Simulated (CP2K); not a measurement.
**N2 (nitrogen): BLYP-D3(BJ)/DZVP-MOLOPT-SR-GTH (core potential)**

What is the energy change on altering one bond length of N2 (nitrogen) at BLYP-D3(BJ)/DZVP-MOLOPT-SR-GTH (core potential)? 

The results are computed with CP2K 2026.2.

3 further runs of the same task are left out: 3 set aside as unsound or not needed.

### 1 Starting point

N2 has 2 atoms, charge 0, and is taken as a singlet. SMILES: `N#N`. Geometry: relaxed at PBE0-D4/def2-TZVP.

Bond lengths: N1–N2 1.090 Å.

### 2 A single-point energy at BLYP-D3(BJ)/DZVP-MOLOPT-SR-GTH (core potential)

File molecule.xyz:

```xyz
2

N      0.465500    -0.150300     0.239800
N     -0.465500     0.150300    -0.239800
```

File calc.inp:

```
&GLOBAL
  PROJECT calc
  RUN_TYPE ENERGY
  PRINT_LEVEL MEDIUM
&END

&FORCE_EVAL
  METHOD QUICKSTEP
  &DFT
    BASIS_SET_FILE_NAME BASIS_MOLOPT
    POTENTIAL_FILE_NAME GTH_POTENTIALS
    &QS
      METHOD GPW
      EPS_DEFAULT 1.0E-10
    &END
    &MGRID
      CUTOFF 400
      REL_CUTOFF 50
      NGRIDS 4
    &END
    &POISSON
      PERIODIC NONE
      POISSON_SOLVER MULTIPOLE
    &END
    &SCF
      SCF_GUESS ATOMIC
      EPS_SCF 1.0E-06
      MAX_SCF 30
      &OT
        MINIMIZER DIIS
        PRECONDITIONER FULL_ALL
      &END
      &OUTER_SCF
        EPS_SCF 1.0E-06
        MAX_SCF 8
      &END
    &END
    &XC
      &XC_FUNCTIONAL BLYP
      &END
      &VDW_POTENTIAL
        POTENTIAL_TYPE PAIR_POTENTIAL
        &PAIR_POTENTIAL
          TYPE DFTD3(BJ)
          PARAMETER_FILE_NAME dftd3.dat
          REFERENCE_FUNCTIONAL BLYP
          R_CUTOFF 15
        &END
      &END
    &END
    &PRINT
      &MOMENTS
        PERIODIC F
        REFERENCE COM
        MAX_MOMENT 1
      &END
      &MO_CUBES
        NLUMO 5
        NHOMO -1
        WRITE_CUBE F
      &END
      &HIRSHFELD OFF
      &END
    &END
  &END
  &SUBSYS
    &CELL
      ABC 7.9 7.3 7.5
      PERIODIC NONE
    &END
    &TOPOLOGY
      COORD_FILE_NAME molecule.xyz
      COORD_FILE_FORMAT XYZ
      &CENTER_COORDINATES
      &END
    &END
    &KIND N
      BASIS_SET DZVP-MOLOPT-SR-GTH-q5
      POTENTIAL GTH-BLYP-q5
    &END
  &END
&END
```

Started as:

```bash
$ OMP_NUM_THREADS=1 cp2k.psmp calc.inp > calc.out
```

Standard output:

```text
CP2K| version string:                                       CP2K version 2026.2
[...]
 GLOBAL| Method name                                                        CP2K
[...]
 GLOBAL| Run type                                                         ENERGY
[...]
 DFT| Spin restricted Kohn-Sham (RKS) calculation                            RKS
 DFT| Multiplicity                                                             1
[...]
 DFT| Charge                                                                   0
[...]
 FUNCTIONAL| BECKE88:
 FUNCTIONAL| LYP:
[...]
 QS| Method:                                                                 GPW
[...]
 QS| Density cutoff [a.u.]:                                                200.0
[...]
 QS| Relative density cutoff [a.u.]:                                        25.0
[...]
                             - Atoms:                                          2
[...]
                             - Spherical basis functions:                     26
[...]
 Number of electrons:                                                         10
[...]
     1 OT DIIS     0.15E+00    0.4     0.36758059       -18.4912490831 -1.85E+01
[...]
    23 OT DIIS     0.15E+00    0.4     0.00000034       -19.8631827532 -2.60E-12
  *** SCF run converged in    23 steps ***
[...]
  Overlap energy of the core charge distribution:               0.00000321545965
  Self energy of the core charge distribution:                -49.86280877312426
  Core Hamiltonian energy:                                     14.25183628801788
  Hartree energy:                                              20.63011563725552
  Exchange-correlation energy:                                 -4.88139700701197
  Dispersion energy:                                           -0.00093211377547
  Total energy:                                               -19.86318275317864
[...]
                     Mulliken Population Analysis
 #  Atom  Element  Kind  Atomic population                           Net charge
       1     N        1          5.000000                             -0.000000
       2     N        1          5.000000                              0.000000
 # Total charge                             10.000000                 -0.000000
[...]
  Dipole moment [Debye]
    X= -0.2364330E-06 Y=  0.2002417E-05 Z= -0.1071770E-05  Total=      0.0000023
[...]
 HOMO - LUMO gap [eV] :    8.617023
 ENERGY| Total FORCE_EVAL ( QS ) energy [hartree]            -19.863182753178645
[...]
```

Run time: 11 s. Hardware: 1 thread of Arm Neoverse V1, shared host; peak memory 0.44 GiB.

### 3 The distorted shape, same level

File gas.inp:

```
&GLOBAL
   PROJECT_NAME gas
   RUN_TYPE ENERGY
   PRINT_LEVEL MEDIUM
&END GLOBAL

&FORCE_EVAL
   METHOD QUICKSTEP
   &DFT
      BASIS_SET_FILE_NAME BASIS_MOLOPT
      POTENTIAL_FILE_NAME GTH_POTENTIALS
      CHARGE 0
      MULTIPLICITY 1
      &QS
         METHOD GPW
         EPS_DEFAULT 1.0E-10
      &END QS
      # real-space grids
      &MGRID
         CUTOFF 400
         REL_CUTOFF 50
         NGRIDS 4
      &END MGRID
      # isolated system
      &POISSON
         PERIODIC NONE
         POISSON_SOLVER MULTIPOLE
      &END POISSON
      &SCF
         SCF_GUESS ATOMIC
         EPS_SCF 1.0E-06
         MAX_SCF 30
         &OT ON
            MINIMIZER DIIS
            PRECONDITIONER FULL_ALL
         &END OT
         &OUTER_SCF
            EPS_SCF 1.0E-06
            MAX_SCF 5
         &END OUTER_SCF
      &END SCF
      # functional
      &XC
         &XC_FUNCTIONAL BLYP
         &END XC_FUNCTIONAL
         &VDW_POTENTIAL
            POTENTIAL_TYPE PAIR_POTENTIAL
            &PAIR_POTENTIAL
               TYPE DFTD3(BJ)
               PARAMETER_FILE_NAME dftd3.dat
               REFERENCE_FUNCTIONAL BLYP
               R_CUTOFF 15
            &END PAIR_POTENTIAL
         &END VDW_POTENTIAL
      &END XC
      &PRINT
         &MOMENTS
            PERIODIC F
            REFERENCE COM
            MAX_MOMENT 1
         &END MOMENTS
         &MO_CUBES
            NLUMO 3
            NHOMO -1
            WRITE_CUBE F
         &END MO_CUBES
         &HIRSHFELD OFF
         &END HIRSHFELD
      &END PRINT
   &END DFT
   &SUBSYS
      # box in angstrom
      &CELL
         ABC [angstrom] 8.7 7.5 7.9
         PERIODIC NONE
      &END CELL
      &COORD
         N      1.210296    -0.390779     0.623478
         N     -0.465500     0.150300    -0.239800
      &END COORD
      &TOPOLOGY
         &CENTER_COORDINATES
         &END CENTER_COORDINATES
      &END TOPOLOGY
      &KIND N
         BASIS_SET DZVP-MOLOPT-SR-GTH-q5
         POTENTIAL GTH-BLYP-q5
      &END KIND
   &END SUBSYS
&END FORCE_EVAL
```

Started as:

```bash
$ OMP_NUM_THREADS=1 cp2k.psmp gas.inp > gas.out
```

Standard output:

```text
CP2K| version string:                                       CP2K version 2026.2
[...]
 GLOBAL| Method name                                                        CP2K
[...]
 GLOBAL| Run type                                                         ENERGY
[...]
 DFT| Spin restricted Kohn-Sham (RKS) calculation                            RKS
 DFT| Multiplicity                                                             1
[...]
 DFT| Charge                                                                   0
[...]
 FUNCTIONAL| BECKE88:
 FUNCTIONAL| LYP:
[...]
 QS| Method:                                                                 GPW
[...]
 QS| Density cutoff [a.u.]:                                                200.0
[...]
 QS| Relative density cutoff [a.u.]:                                        25.0
[...]
                             - Atoms:                                          2
[...]
                             - Spherical basis functions:                     26
[...]
 Number of electrons:                                                         10
[...]
     1 OT DIIS     0.15E+00    0.4     0.42599752       -18.6582919636 -1.87E+01
[...]
     8 OT DIIS     0.15E+00    0.5     0.00000032       -19.5089833726 -2.54E-11
  *** SCF run converged in     8 steps ***
[...]
  Overlap energy of the core charge distribution:               0.00000000000000
  Self energy of the core charge distribution:                -49.86280877312426
  Core Hamiltonian energy:                                     13.06299591472962
  Hartree energy:                                              21.73452719276159
  Exchange-correlation energy:                                 -4.44269466233445
  Dispersion energy:                                           -0.00100304458267
  Total energy:                                               -19.50898337255017
[...]
                     Mulliken Population Analysis
 #  Atom  Element  Kind  Atomic population                           Net charge
       1     N        1          5.000000                              0.000000
       2     N        1          5.000000                             -0.000000
 # Total charge                             10.000000                 -0.000000
[...]
  Dipole moment [Debye]
    X=  0.2301872E-06 Y=  0.1683479E-07 Z=  0.1113361E-06  Total=      0.0000003
[...]
 HOMO - LUMO gap [eV] :    1.541881
 ENERGY| Total FORCE_EVAL ( QS ) energy [hartree]            -19.508983372550169
[...]
```

Wall time 19 s (1 thread of Arm Neoverse V1, shared host); peak memory 0.5 GiB.

### 4 Summary of results

Level: BLYP-D3(BJ)/DZVP-MOLOPT-SR-GTH (core potential).

| quantity | value |
| --- | --- |
| first shape: total energy | -19.86318 Eh |
| first shape: dipole moment | 0.00 D |
| first shape: HOMO energy | -10.20 eV |
| first shape: LUMO energy | -1.58 eV |
| first shape: HOMO–LUMO gap | 8.62 eV |
| first shape: dispersion energy | -2.45 kJ/mol |
| distorted shape: total energy | -19.50898 Eh |
| distorted shape: dipole moment | 0.00 D |
| distorted shape: HOMO energy | -8.00 eV |
| distorted shape: LUMO energy | -6.46 eV |
| distorted shape: HOMO–LUMO gap | 1.54 eV |
| distorted shape: dispersion energy | -2.63 kJ/mol |
| energy change with the N1–N2 bond stretched from 1.090 to 1.961 Å | 9.638 eV |

In words: With the N1–N2 bond stretched from 1.090 to 1.961 Å the energy rises by 9.64 eV (222 kcal/mol). The first shape isn't relaxed at this level, so the change isn't measured from a minimum. A restricted reference can't describe the breaking bond well at this length.
